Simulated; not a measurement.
# Smallest direct gap on the k points sampled of fluorite BaF₂ at several levels of theory

No measured value is used here.

| level (code) | value (eV) |
|---|---|
| LDA+SOC | 6.51 |
| BLYP | 6.99 |
| PBE+SOC | 6.88 |
| PBEsol+SOC | 6.76 |
| RPBE | 7.22 |
| r²SCAN+SOC | 7.46 |
| B3LYP (VWN-RPA form) | 9.11 |
| PBE0 | 9.63 |
| r²SCAN0 | 9.96 |
| r²SCANh | 8.48 |
| Hartree–Fock | 17.82 |
| G0W0@HSE06 | 11.15 |

At these levels the smallest gap is indirect and lower: LDA+SOC 6.44, BLYP 6.89, PBE+SOC 6.81, PBEsol+SOC 6.69, RPBE 7.13, r²SCAN+SOC 7.39, B3LYP (VWN-RPA form) 9.00, PBE0 9.52, r²SCAN0 9.84, r²SCANh 8.37, Hartree–Fock 17.64, G0W0@HSE06 11.03 eV. Computed values are for a static lattice. Levels without +SOC have no spin–orbit coupling; where heavier elements are present it shifts gaps, mostly down, and can invert bands.  G0W0@HSE06: GW on a hybrid start was not checked against another program. Values are at the measured cell. Cutoffs and k meshes differ between the levels. The program's density-functional and Hartree–Fock values are scalar-relativistic unless marked +SOC, with PAW data made under PBE.

The program is an electronic-structure code.
